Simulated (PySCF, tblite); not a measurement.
# C3H5Cl: deprotonation, part 2 of 2

tblite 0.8.0 and PySCF 2.14.0. Atoms count from 0.

## Step 12: Single point (C3H4Cl radical): wB97X-D3(BJ)/ma-def2-TZVP

Geometry: PBE0-D3(BJ)/ma-def2-SVP, that of another charge or spin state.

Job settings and geometry (Å):

```
{"job": {"kind": "sp", "xc": "wB97X", "basis": "ma-def2-TZVP", "d3": "d3bj", "grid": 2}, "charge": 0, "multiplicity": 2}
C      1.508069    -0.353508    -0.072985
C      0.304871     0.318712     0.102802
C     -1.009348    -0.143243     0.079656
Cl    -2.287925     0.904189     0.797240
H      2.443861     0.204472    -0.167651
H      1.551569    -1.437788    -0.227831
H      0.391402     1.407946     0.245218
H     -1.284733    -1.194916     0.188357
```

Log:

```text
final grid: 66864 points
cycle   1  E = -576.9499964480  dE = -2.574e-02  |g| = 1.874e-01  |ddm| = 6.171e-01
cycle   2  E = -576.9570180293  dE = -7.022e-03  |g| = 1.545e-01  |ddm| = 2.393e-01
cycle   3  E = -576.9691400231  dE = -1.212e-02  |g| = 2.203e-02  |ddm| = 1.346e-01
cycle   4  E = -576.9695953264  dE = -4.553e-04  |g| = 1.115e-02  |ddm| = 2.254e-02
cycle   5  E = -576.9699127697  dE = -3.174e-04  |g| = 5.232e-03  |ddm| = 2.723e-02
cycle   6  E = -576.9699706131  dE = -5.784e-05  |g| = 1.645e-03  |ddm| = 1.123e-02
cycle   7  E = -576.9699775397  dE = -6.927e-06  |g| = 4.381e-04  |ddm| = 5.723e-03
cycle   8  E = -576.9699779934  dE = -4.537e-07  |g| = 1.962e-04  |ddm| = 1.758e-03
cycle   9  E = -576.9699780938  dE = -1.004e-07  |g| = 1.016e-04  |ddm| = 6.905e-04
cycle  10  E = -576.9699781306  dE = -3.680e-08  |g| = 6.681e-05  |ddm| = 2.852e-04
cycle  11  E = -576.9699781494  dE = -1.874e-08  |g| = 3.367e-05  |ddm| = 2.129e-04
cycle  12  E = -576.9699781560  dE = -6.607e-09  |g| = 1.701e-05  |ddm| = 1.936e-04
converged SCF energy = -576.9699781560
```

It took 13 s on 1 thread of Arm Neoverse V1, shared host; peak memory 0.64 GiB.

## Step 13: Single point (C3H5Cl): wB97X-D3(BJ)/ma-def2-TZVP in chloroform

Geometry: PBE0-D3(BJ)/ma-def2-SVP.

Job settings and geometry (Å):

```
{"job": {"kind": "sp", "xc": "wB97X", "basis": "ma-def2-TZVP", "d3": "d3bj", "grid": 2, "solvent": "chloroform"}, "charge": 0, "multiplicity": 1}
C      1.393757    -0.324900     0.007648
C      0.318208     0.461976    -0.064141
C     -1.076236    -0.050004    -0.126344
Cl    -2.046121     0.517273     1.285759
H      2.403493     0.092482     0.031548
H      1.304619    -1.415439     0.043701
H      0.434460     1.551656    -0.086322
H     -1.607107     0.320279    -1.014758
H     -1.110603    -1.147291    -0.117667
```

Log:

```text
final grid: 72232 points
cycle   1  E = -577.6332318995  dE = -3.557e-04  |g| = 9.735e-03  |ddm| = 1.203e-01
cycle   2  E = -577.6332675255  dE = -3.563e-05  |g| = 5.574e-03  |ddm| = 3.440e-02
cycle   3  E = -577.6332753197  dE = -7.794e-06  |g| = 1.689e-03  |ddm| = 9.771e-03
cycle   4  E = -577.6332769650  dE = -1.645e-06  |g| = 5.895e-04  |ddm| = 7.829e-03
cycle   5  E = -577.6332771186  dE = -1.535e-07  |g| = 1.857e-04  |ddm| = 1.879e-03
cycle   6  E = -577.6332771324  dE = -1.380e-08  |g| = 6.793e-05  |ddm| = 3.157e-04
cycle   7  E = -577.6332771342  dE = -1.822e-09  |g| = 1.772e-05  |ddm| = 1.770e-04
converged SCF energy = -577.6332771342
```

Wall time 6.4 s (1 thread of Arm Neoverse V1, shared host); peak memory 0.66 GiB.

## Step 14: Single point (C₃H₄Cl−, [CH2-]/C=C/Cl, multiplicity 1): wB97X-D3(BJ)/ma-def2-TZVP in chloroform

Geometry: PBE0-D3(BJ)/ma-def2-SVP.

Job settings and geometry (Å):

```
{"job": {"kind": "sp", "xc": "wB97X", "basis": "ma-def2-TZVP", "d3": "d3bj", "grid": 2, "solvent": "chloroform"}, "charge": -1, "multiplicity": 1}
C      1.508069    -0.353508    -0.072985
C      0.304871     0.318712     0.102802
C     -1.009348    -0.143243     0.079656
Cl    -2.287925     0.904189     0.797240
H      2.443861     0.204472    -0.167651
H      1.551569    -1.437788    -0.227831
H      0.391402     1.407946     0.245218
H     -1.284733    -1.194916     0.188357
```

Log:

```text
final grid: 66864 points
cycle   1  E = -577.0750439145  dE = -9.253e-04  |g| = 2.075e-02  |ddm| = 3.681e-01
cycle   2  E = -577.0751519831  dE = -1.081e-04  |g| = 1.487e-02  |ddm| = 9.703e-02
cycle   3  E = -577.0752137802  dE = -6.180e-05  |g| = 2.704e-03  |ddm| = 2.442e-02
cycle   4  E = -577.0752190141  dE = -5.234e-06  |g| = 1.465e-03  |ddm| = 2.357e-02
cycle   5  E = -577.0752201612  dE = -1.147e-06  |g| = 3.832e-04  |ddm| = 9.795e-03
cycle   6  E = -577.0752203400  dE = -1.788e-07  |g| = 1.973e-04  |ddm| = 3.518e-03
cycle   7  E = -577.0752204266  dE = -8.661e-08  |g| = 6.598e-05  |ddm| = 3.101e-03
cycle   8  E = -577.0752204362  dE = -9.646e-09  |g| = 2.137e-05  |ddm| = 7.247e-04
converged SCF energy = -577.0752204362
```

It took 6.1 s on 1 thread of Arm Neoverse V1, shared host; peak memory 0.63 GiB.

## Step 15: Geometry optimisation with GFN2-xTB

This step treats C₃H₄Cl−, `[CH-]=CCCl`.

Job settings and geometry (Å):

```
{"job": {"kind": "relax", "xc": "GFN2-xTB", "basis": "xTB"}, "charge": -1, "multiplicity": 1}
C      1.410000    -0.331000     0.002400
C      0.307500     0.470600    -0.087200
C     -1.058800    -0.057600    -0.123200
Cl    -2.048600     0.531900     1.265200
H      1.301400    -1.419300     0.055000
H      0.423500     1.549900    -0.095100
H     -1.606700     0.326100    -1.025800
H     -1.099200    -1.138300    -0.112600
```

Log:

```text
step      E/eV     max force
  0    -355.86810    2.750
  1    -356.00177    1.962
  2    -356.06515    0.827
  3    -356.11655    0.539
  4    -356.13081    0.405
  5    -356.14240    0.311
  6    -356.14819    0.278
  7    -356.15596    0.309
  8    -356.16355    0.259
  9    -356.16958    0.240
 10    -356.17468    0.224
 11    -356.17939    0.182
 12    -356.18318    0.179
 13    -356.18598    0.157
 14    -356.18747    0.100
 15    -356.18814    0.068
 16    -356.18857    0.062
 17    -356.18903    0.065
 18    -356.18950    0.071
 19    -356.18979    0.043
 20    -356.18991    0.028
 21    -356.18996    0.021
 22    -356.19000    0.021
 23    -356.19004    0.019
 24    -356.19007    0.016
 25    -356.19008    0.011
 26    -356.19009    0.012
 27    -356.19011    0.016
 28    -356.19013    0.013
 29    -356.19014    0.012
 30    -356.19015    0.011
 31    -356.19015    0.012
 32    -356.19017    0.015
 33    -356.19018    0.012
 34    -356.19019    0.007
```

The steps of the relaxation: (not every step is listed)

| step | energy from step 0 (eV) | largest force (eV/Å) |
| --- | --- | --- |
| 0 | 0.0000 | 2.7499 |
| 1 | -0.1337 | 1.9621 |
| 2 | -0.1970 | 0.8274 |
| 3 | -0.2484 | 0.5393 |
| 4 | -0.2627 | 0.4049 |
| 5 | -0.2743 | 0.3105 |
| 6 | -0.2801 | 0.2778 |
| 7 | -0.2879 | 0.3093 |
| 8 | -0.2954 | 0.2591 |
| 10 | -0.3066 | 0.2242 |
| 12 | -0.3151 | 0.1792 |
| 14 | -0.3194 | 0.0996 |
| 16 | -0.3205 | 0.0621 |
| 18 | -0.3214 | 0.0711 |
| 20 | -0.3218 | 0.0278 |
| 22 | -0.3219 | 0.0207 |
| 24 | -0.3220 | 0.0158 |
| 26 | -0.3220 | 0.0122 |
| 28 | -0.3220 | 0.0132 |
| 29 | -0.3220 | 0.0122 |
| 30 | -0.3220 | 0.0106 |
| 31 | -0.3220 | 0.0122 |
| 32 | -0.3221 | 0.0153 |
| 33 | -0.3221 | 0.0124 |
| 34 | -0.3221 | 0.0068 |

Close pairs (by a distance rule), those that changed most:

| bond | before (Å) | after (Å) | change (Å) |
| --- | --- | --- | --- |
| C2–Cl3 | 1.804 | 2.100 | +0.295 |
| C2–H6 | 1.123 | 1.091 | -0.033 |
| C1–C2 | 1.465 | 1.434 | -0.032 |
| C0–H4 | 1.095 | 1.122 | +0.027 |
| C0–C1 | 1.366 | 1.352 | -0.014 |
| C1–H5 | 1.086 | 1.092 | +0.006 |
| C2–H7 | 1.082 | 1.086 | +0.005 |

The final coordinates are the input of the step that follows.

## Step 16: Vibrational analysis with GFN2-xTB

Job settings and geometry (Å):

```
{"job": {"kind": "ir", "xc": "GFN2-xTB", "basis": "xTB"}, "charge": -1, "multiplicity": 1}
C      1.468818    -0.331977    -0.094917
C      0.374666     0.462374    -0.066212
C     -0.962800    -0.042994    -0.172337
Cl    -2.301318     0.465993     1.362988
H      1.204662    -1.405041     0.097572
H      0.485962     1.540905    -0.191980
H     -1.583124     0.364590    -0.971311
H     -1.057776    -1.121477    -0.085058
```

Log:

```text
mode    cm-1     km/mol
  1     100.0     16.35
  2     184.9    165.18
  3     317.4    152.28
  4     413.3    187.67
  5     658.1     61.27
  6     827.3      4.10
  7     958.6     19.93
  8    1035.0     59.16
  9    1069.9     54.16
 10    1089.5     85.15
 11    1182.5     55.74
 12    1301.6     27.74
 13    1435.2     25.55
 14    1460.1      4.06
 15    2601.0    662.54
 16    2920.3     85.24
 17    2933.1    144.38
 18    3003.0     55.51
ZPE 140.506  H(298)-E 156.689  G(298)-E 65.917 kJ/mol  S 304.45 J/(mol K)
```

Which atoms move in the most intense modes:

| cm⁻¹ | km/mol | atoms |
| --- | --- | --- |
| 185 | 165.2 | Cl3 35 %, C1 22 %, C2 18 %, H5 11 % |
| 317 | 152.3 | C2 51 %, Cl3 13 % |
| 413 | 187.7 | C0 28 %, C2 23 %, C1 21 % |
| 658 | 61.3 | H4 33 %, C1 24 %, H5 15 %, C0 12 % |
| 1090 | 85.2 | H4 41 %, C0 23 %, H6 13 %, C2 13 % |
| 2601 | 662.5 | H4 92 % |
| 2920 | 85.2 | H6 64 %, H5 29 % |
| 2933 | 144.4 | H5 64 %, H6 29 % |

## Step 17: Relaxing the molecule at PBE0-D3(BJ)/ma-def2-SVP

This step treats C3H4Cl−, `[CH-]=CCCl`.

The job, as its differences from that of step 16:

```diff
@@ -1,2 +1,2 @@
-{"job": {"kind": "ir", "xc": "GFN2-xTB", "basis": "xTB"}, "charge": -1, "multiplicity": 1}
+{"job": {"xc": "PBE0", "basis": "ma-def2-SVP", "d3": "d3bj", "grid": 1, "kind": "geom"}, "charge": -1, "multiplicity": 1}
 C      1.468818    -0.331977    -0.094917
```

Log:

```text
step   0  E = -576.34309000  max force = 0.019124
step   1  E = -576.34520070  max force = 0.011928
step   2  E = -576.34575637  max force = 0.003570
step   3  E = -576.34588987  max force = 0.001053
step   4  E = -576.34589114  max force = 0.000971
step   5  E = -576.34589859  max force = 0.000116
optimisation converged
```

It took 15 s on 1 thread of Arm Neoverse V1, shared host.

Relaxation path:

| step | energy from step 0 (eV) | largest force component (eV/Å) |
| --- | --- | --- |
| 0 | 0.0000 | 0.9834 |
| 1 | -0.0574 | 0.6134 |
| 2 | -0.0726 | 0.1836 |
| 3 | -0.0762 | 0.0541 |
| 4 | -0.0762 | 0.0499 |
| 5 | -0.0764 | 0.0060 |

Close pairs (by a distance rule), those that changed most:

| bond | before (Å) | after (Å) | change (Å) |
| --- | --- | --- | --- |
| C2–Cl3 | 2.100 | 1.939 | -0.160 |
| C1–C2 | 1.434 | 1.471 | +0.037 |
| C1–H5 | 1.092 | 1.107 | +0.015 |
| C2–H7 | 1.086 | 1.098 | +0.012 |
| C0–C1 | 1.352 | 1.364 | +0.012 |
| C2–H6 | 1.091 | 1.102 | +0.011 |
| C0–H4 | 1.122 | 1.125 | +0.003 |

The final coordinates are the input of the step that follows.

| at the end point | value |
| --- | --- |
| point group (found at 0.08 Å tolerance) | C1 |
| rotational constants (GHz, main isotopes) | 22.394, 2.676, 2.616 |

## Step 18: Harmonic vibrations (C3H4Cl−, [CH-]=CCCl, multiplicity 1): PBE0-D3(BJ)/ma-def2-SVP

Job settings and geometry (Å):

```
{"job": {"xc": "PBE0", "basis": "ma-def2-SVP", "d3": "d3bj", "grid": 2, "kind": "hessian"}, "charge": -1, "multiplicity": 1}
C      1.488190    -0.337313    -0.130932
C      0.371766     0.446599    -0.130968
C     -1.016869    -0.038684    -0.123626
Cl    -2.060863     0.452709     1.435257
H      1.158997    -1.404973    -0.002671
H      0.455682     1.546258    -0.226133
H     -1.669051     0.380615    -0.906471
H     -1.079285    -1.134869    -0.105623
```

Log:

```text
coarse grid: 7368 points
cycle   1  E = -576.2013225240  dE =  1.243e-01  |g| = 4.735e-01  |ddm| = 3.089e+00
cycle   2  E = -575.9008601522  dE =  3.005e-01  |g| = 1.009e+00  |ddm| = 5.500e+01
cycle   3  E = -576.2733187641  dE = -3.725e-01  |g| = 1.677e-01  |ddm| = 5.331e+01
cycle   4  E = -576.2817466431  dE = -8.428e-03  |g| = 6.332e-02  |ddm| = 5.369e-01
cycle   5  E = -576.2826546908  dE = -9.080e-04  |g| = 2.514e-02  |ddm| = 2.949e-01
cycle   6  E = -576.2828260096  dE = -1.713e-04  |g| = 6.568e-03  |ddm| = 9.118e-02
cycle   7  E = -576.2828386305  dE = -1.262e-05  |g| = 1.789e-03  |ddm| = 5.273e-02
cycle   8  E = -576.2828396605  dE = -1.030e-06  |g| = 5.812e-04  |ddm| = 2.102e-02
final grid: 66864 points
cycle   9  E = -576.3458859921  dE = -8.490e-06  |g| = 5.748e-03  |ddm| = 3.341e-02
cycle  10  E = -576.3458780931  dE =  7.899e-06  |g| = 7.683e-03  |ddm| = 6.686e-02
cycle  11  E = -576.3458959592  dE = -1.787e-05  |g| = 6.992e-04  |ddm| = 3.415e-02
cycle  12  E = -576.3458961008  dE = -1.415e-07  |g| = 6.657e-05  |ddm| = 1.208e-03
cycle  13  E = -576.3458961015  dE = -6.883e-10  |g| = 4.296e-05  |ddm| = 7.224e-04
cycle  14  E = -576.3458961019  dE = -4.134e-10  |g| = 2.116e-05  |ddm| = 1.765e-04
cycle  15  E = -576.3458961020  dE = -1.328e-10  |g| = 2.744e-06  |ddm| = 1.561e-04
cycle  16  E = -576.3458961020  dE = -3.411e-12  |g| = 1.171e-06  |ddm| = 2.340e-05
converged SCF energy = -576.3458961020

mode    cm-1
  1     120.2
  2     239.7
  3     397.7
  4     488.6
  5     699.7
  6     882.7
  7    1005.8
  8    1034.1
  9    1090.6
 10    1167.8
 11    1199.8
 12    1303.0
 13    1429.6
 14    1534.7
 15    2851.3
 16    3033.4
 17    3066.7
 18    3173.8
ZPE 147.854  H(298)-E 163.189  G(298)-E 74.265 kJ/mol  S 298.26 J/(mol K)
```

Wall time 1.8 min (1 thread of Arm Neoverse V1, shared host); peak memory 1.4 GiB.

Zero-point energy 147.85 kJ/mol (xTB gave 140.51).

## Step 19: Single point (C₃H₄Cl−, [CH-]=CCCl, multiplicity 1): wB97X-D3(BJ)/ma-def2-TZVP

Geometry: PBE0-D3(BJ)/ma-def2-SVP.

The job, as its differences from that of step 18:

```diff
@@ -1,2 +1,2 @@
-{"job": {"xc": "PBE0", "basis": "ma-def2-SVP", "d3": "d3bj", "grid": 2, "kind": "hessian"}, "charge": -1, "multiplicity": 1}
+{"job": {"kind": "sp", "xc": "wB97X", "basis": "ma-def2-TZVP", "d3": "d3bj", "grid": 2}, "charge": -1, "multiplicity": 1}
 C      1.488190    -0.337313    -0.130932
```

Log:

```text
coarse grid: 7368 points
cycle   1  E = -576.9141684914  dE =  1.879e-01  |g| = 4.834e-01  |ddm| = 2.076e+00
cycle   2  E = -576.9353934108  dE = -2.122e-02  |g| = 4.765e-01  |ddm| = 3.381e+00
cycle   3  E = -576.9921287157  dE = -5.674e-02  |g| = 5.453e-02  |ddm| = 1.738e+00
cycle   4  E = -576.9930970286  dE = -9.683e-04  |g| = 2.976e-02  |ddm| = 1.173e-01
cycle   5  E = -576.9934075620  dE = -3.105e-04  |g| = 6.763e-03  |ddm| = 7.826e-02
cycle   6  E = -576.9934607136  dE = -5.315e-05  |g| = 4.018e-03  |ddm| = 5.426e-02
cycle   7  E = -576.9934724596  dE = -1.175e-05  |g| = 1.255e-03  |ddm| = 3.211e-02
cycle   8  E = -576.9934758408  dE = -3.381e-06  |g| = 3.747e-04  |ddm| = 3.574e-02
final grid: 66864 points
cycle   9  E = -576.9806845512  dE = -2.860e-05  |g| = 4.601e-03  |ddm| = 3.605e-02
cycle  10  E = -576.9806862179  dE = -1.667e-06  |g| = 2.265e-03  |ddm| = 1.191e-02
cycle  11  E = -576.9806868562  dE = -6.383e-07  |g| = 2.326e-04  |ddm| = 2.675e-03
cycle  12  E = -576.9806868947  dE = -3.845e-08  |g| = 1.365e-04  |ddm| = 3.013e-03
cycle  13  E = -576.9806869070  dE = -1.235e-08  |g| = 5.957e-05  |ddm| = 1.423e-03
cycle  14  E = -576.9806869115  dE = -4.486e-09  |g| = 2.724e-05  |ddm| = 9.177e-04
converged SCF energy = -576.9806869115
```

It took 6 s on 1 thread of Arm Neoverse V1, shared host; peak memory 0.61 GiB.

## Step 20: Single point (C3H4Cl−, [CH-]=CCCl, multiplicity 1): wB97X-D3(BJ)/ma-def2-TZVP in chloroform

Geometry: PBE0-D3(BJ)/ma-def2-SVP.

The job, as its differences from that of step 19:

```diff
@@ -1,2 +1,2 @@
-{"job": {"kind": "sp", "xc": "wB97X", "basis": "ma-def2-TZVP", "d3": "d3bj", "grid": 2}, "charge": -1, "multiplicity": 1}
+{"job": {"kind": "sp", "xc": "wB97X", "basis": "ma-def2-TZVP", "d3": "d3bj", "grid": 2, "solvent": "chloroform"}, "charge": -1, "multiplicity": 1}
 C      1.488190    -0.337313    -0.130932
```

Log:

```text
final grid: 66864 points
cycle   1  E = -577.0546446995  dE = -2.142e-03  |g| = 3.251e-02  |ddm| = 9.513e-01
cycle   2  E = -577.0549261735  dE = -2.815e-04  |g| = 2.498e-02  |ddm| = 2.526e-01
cycle   3  E = -577.0551099920  dE = -1.838e-04  |g| = 5.844e-03  |ddm| = 8.559e-02
cycle   4  E = -577.0551368656  dE = -2.687e-05  |g| = 2.574e-03  |ddm| = 8.926e-02
cycle   5  E = -577.0551423587  dE = -5.493e-06  |g| = 8.600e-04  |ddm| = 3.455e-02
cycle   6  E = -577.0551431404  dE = -7.817e-07  |g| = 3.349e-04  |ddm| = 7.314e-03
cycle   7  E = -577.0551432909  dE = -1.505e-07  |g| = 8.388e-05  |ddm| = 3.271e-03
cycle   8  E = -577.0551432996  dE = -8.697e-09  |g| = 2.728e-05  |ddm| = 1.491e-03
converged SCF energy = -577.0551432996
```

Run time: 5.8 s. Hardware: 1 thread of Arm Neoverse V1, shared host; peak memory 0.62 GiB.

## Step 21: Deprotonation: wB97X-D3(BJ)/ma-def2-TZVP

This step combines the energies above: geometries from PBE0-D3(BJ)/ma-def2-SVP, zero-point and thermal terms from PBE0-D3(BJ)/ma-def2-SVP.

Job settings and geometry (Å):

```
{"job": {"kind": "ac", "geom": {"xc": "PBE0", "basis": "ma-def2-SVP", "d3": "d3bj", "grid": 1}, "hess": 1, "level": {"xc": "wB97X", "basis": "ma-def2-TZVP", "d3": "d3bj", "solvents": ["chloroform"]}}, "charge": 0, "multiplicity": 1}
C      1.393757    -0.324900     0.007648
C      0.318208     0.461976    -0.064141
C     -1.076236    -0.050004    -0.126344
Cl    -2.046121     0.517273     1.285759
H      2.403493     0.092482     0.031548
H      1.304619    -1.415439     0.043701
H      0.434460     1.551656    -0.086322
H     -1.607107     0.320279    -1.014758
H     -1.110603    -1.147291    -0.117667
```

Output (the driver's rows laid out field by field):

```text
deprotonation site by site, wB97X-D3(BJ)/ma-def2-TZVP // PBE0-D3(BJ)/ma-def2-SVP

row 1
  formula                 C3H4Cl
  charge                  -1
  multiplicity            1
  smiles                  [CH2-]/C=C/Cl
  kept                    yes
  pieces                  1
  point_group             C1
  atom                    2
  element                 C
  electronic              1635.38
  enthalpy                1600.54
  free_energy             1567.02
  solution                chloroform 1396.82
  vertical_detachment_ev  0.989
  share_gas               1.0
  share_solution          chloroform 1.0

row 2
  formula                 C3H4Cl
  charge                  -1
  multiplicity            1
  smiles                  [CH-]=CCCl
  kept                    yes
  pieces                  1
  point_group             C1
  atom                    0
  element                 C
  electronic              1702.67
  enthalpy                1668.96
  free_energy             1635.96
  solution                chloroform 1451.18
  share_gas               8.361e-13
  share_solution          chloroform 2.996e-10
```

Run time: 6.9 min. Hardware: 1 thread of Arm Neoverse V1, shared host; peak memory 0.62 GiB.

Energy needed to remove a proton (kJ/mol, gas phase, 298 K for the thermal columns):

| site | product | electronic | enthalpy | free energy |
| --- | --- | --- | --- | --- |
| C2 | [CH2-]/C=C/Cl | 1635.4 | 1600.5 | 1567.0 |
| C0 | [CH-]=CCCl | 1702.7 | 1669.0 | 1636.0 |

Free energies in a continuum (kJ/mol, same sign; the bare proton is left unsolvated, so these are no solution acidities or basicities): chloroform: C2 1396.8, C0 1451.2.

## Step 22: Results

The summary covers parts 1 to 2.

| quantity | value |
| --- | --- |
| strongest single infrared mode (GFN2-xTB) | 3137 cm⁻¹, 29 km/mol |
| zero-point energy (GFN2-xTB) | 43.5 kcal/mol |
| point group | C1 |
| rotational constants (main isotopes) | 21.55, 2.79, 2.70 GHz |
| surface potential, least and greatest | -0.79 V and 1.13 V |
| ΔH of deprotonation, C2 (wB97X-D3(BJ)/ma-def2-TZVP) | 1600.5 kJ/mol |
| ΔH of deprotonation, C0 (wB97X-D3(BJ)/ma-def2-TZVP) | 1669.0 kJ/mol |

What this shows: No mode is imaginary among the 21: a minimum at this level. The strongest single mode, at 3137 cm⁻¹, moves mainly H4. GFN2-xTB is a fitted tight-binding method: band positions and strengths are rough. Its intensities can rank the bands wrongly. The optimisation took 3 steps and gained 0.029 eV; among the close pairs (by a distance rule), C0–H5 changed most, from 1.078 to 1.095 Å (PBE0/ma-def2-SVP). At wB97X-D3(BJ)/ma-def2-TZVP the ΔH of deprotonation runs from 1600.5 kJ/mol (C2) to 1669.0 kJ/mol (C0).
